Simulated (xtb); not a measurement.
xtb was given this input for NO⁺ in a triplet state, which is an excited state (the ground state is a singlet):
```
$ xtb mol.xyz --gfn 2 --chrg 1 --uhf 2 --json

# file mol.xyz
2

N     -0.00000000    -0.00000000    -0.61623737
O      0.00000000     0.00000000     0.53920770
```

### Question
Predict the total energy from GFN2-xTB (xtb).

### Answer
-6.1057 Eh

### Question
What partial charges in atom order does GFN2-xTB give?

### Answer
N1 0.66, O2 0.34
